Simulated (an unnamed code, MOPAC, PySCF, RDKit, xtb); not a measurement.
Dimer: H2O (SMILES O) (first 3 atoms) with H2O (SMILES O); geometry from B3LYP-D3(BJ)/def2-TZVP, rigid monomers moved along the line of their centres of mass till O1···H5 is 1.74 Å.
(charge 0, multiplicity 1):
| atom | x (Å) | y (Å) | z (Å) |
|---|---|---|---|
| O | -0.0923 | 0.2460 | 0.6045 |
| H | 0.7779 | 0.2731 | 0.1918 |
| H | -0.5507 | -0.4981 | 0.1986 |
| O | 0.2490 | -0.3335 | 3.2231 |
| H | 0.0888 | -0.0575 | 2.3064 |
| H | -0.1466 | 0.3519 | 3.7692 |

| level | interaction energy (kJ/mol) | minus MP2/CBS(aug-cc-pVTZ, aug-cc-pVQZ) + ΔCCSD(T)/aug-cc-pVTZ | cost |
|---|---|---|---|
| UFF | 290.8 | 308.9 | - |
| GFN-FF | -19.2 | -1.0 | - |
| AM1 | 1.0 | 19.1 | - |
| PM3 | -13.8 | 4.3 | - |
| GFN1-xTB | -16.8 | 1.3 | - |
| GFN2-xTB | -19.4 | -1.3 | - |
| HF/STO-3G (no counterpoise) | -26.9 | -8.7 | - |
| HF/3-21G (no counterpoise) | -44.3 | -26.2 | - |
| HF/6-31G* | -13.9 | 4.3 | - |
| HF/6-31G* (no counterpoise) | -18.5 | -0.4 | - |
| HF/aug-cc-pVDZ | -8.9 | 9.2 | - |
| HF/aug-cc-pVTZ | -9.2 | 8.9 | - |
| HF/aug-cc-pVQZ | -9.3 | 8.8 | - |
| PBE-D3(BJ)/def2-TZVPPD | -20.2 | -2.1 | ×1 |
| PBE-D4/def2-TZVPPD | -20.0 | -1.9 | ×1 |
| BP86/6-31G* (no counterpoise) | -27.5 | -9.3 | - |
| r2SCAN-D3(BJ)/def2-TZVPPD | -20.0 | -1.9 | ×2 |
| r2SCAN-D4/def2-TZVPPD | -19.9 | -1.8 | ×2 |
| B3LYP/3-21G (no counterpoise) | -58.3 | -40.2 | - |
| B3LYP/6-31G* | -20.6 | -2.5 | - |
| B3LYP/6-31G* (no counterpoise) | -28.5 | -10.4 | - |
| B3LYP/6-311+G** (no counterpoise) | -21.3 | -3.2 | - |
| B3LYP-D4/def2-TZVPPD | -18.5 | -0.4 | ×1 |
| PBE0/def2-TZVPPD | -18.6 | -0.5 | ×1 |
| PBE0-D3(BJ)/def2-TZVPPD | -20.3 | -2.2 | ×1 |
| PBE0-D4/def2-TZVPPD | -20.1 | -2.0 | ×1 |
| M06-2X/6-31G* (no counterpoise) | -29.4 | -11.3 | - |
| wB97X-V/def2-TZVPPD | -17.9 | 0.2 | ×3 |
| wB97M-V/def2-TZVPPD | -17.8 | 0.3 | ×3 |
| MP2/6-31G* (no counterpoise) | -26.2 | -8.1 | - |
| MP2/aug-cc-pVDZ | -14.0 | 4.1 | - |
| MP2/aug-cc-pVTZ | -16.6 | 1.6 | - |
| MP2/aug-cc-pVQZ | -17.6 | 0.6 | ×4 |
| SCS-MP2/aug-cc-pVDZ | -11.2 | 6.9 | - |
| SCS-MP2/aug-cc-pVQZ | -14.6 | 3.5 | - |
| CCSD/aug-cc-pVDZ | -12.4 | 5.8 | - |
| CCSD/aug-cc-pVTZ | -15.1 | 3.0 | - |
| CCSD(T)/aug-cc-pVDZ | -13.4 | 4.7 | ×4 |
| CCSD(T)/aug-cc-pVTZ | -16.5 | 1.6 | ×50 |
| MP2/CBS(aug-cc-pVTZ, aug-cc-pVQZ) + ΔCCSD(T)/aug-cc-pVTZ | -18.1 | 0.0 | ×50 |

 The comparison column counts from a level with limits of its own.

The rows run from -58.3 (B3LYP/3-21G (no counterpoise)) to 290.8 kJ/mol (UFF). In aug-cc-pVTZ the value moves HF -9.2, MP2 -16.6, CCSD -15.1, CCSD(T) -16.5, a shift of -7.3 from HF to CCSD(T). From aug-cc-pVDZ to aug-cc-pVQZ MP2 changes by -3.6. The dispersion term adds -1.6 in PBE0-D3(BJ), -1.5 in PBE0-D4. The 3 functionals in def2-TZVPPD without D3 or D4 span 0.8, from PBE0 to wB97M-V.

Monomers are frozen at their geometry in the pair; levels with a basis set take the counterpoise correction. Rows marked so take none. RDKit's UFF carries no charges.

Frozen-core correlation. CBS: X⁻³ extrapolation of the correlation energy, Hartree–Fock from the larger set. Rows in 3-21G, 6-311+G**, 6-31G*, STO-3G carry no dispersion term and start afresh at each structure (6-31G* with six Cartesian d functions). MP2/6-31G* freezes PySCF's default core. The state that AM1, PM3 reach isn't checked.

Programs: unnamed code; MOPAC for AM1, PM3 (differences of heats of formation); PySCF for 3-21G rows, 6-311+G** rows, 6-31G* rows, STO-3G rows, the dispersion terms; RDKit for the force fields; xtb for the GFN methods.

Costs are rough ratios of core time to PBE/def2-TZVPPD (about 1.5 s over the structures, on one shared machine); a dash marks a level with no comparable run of its own.
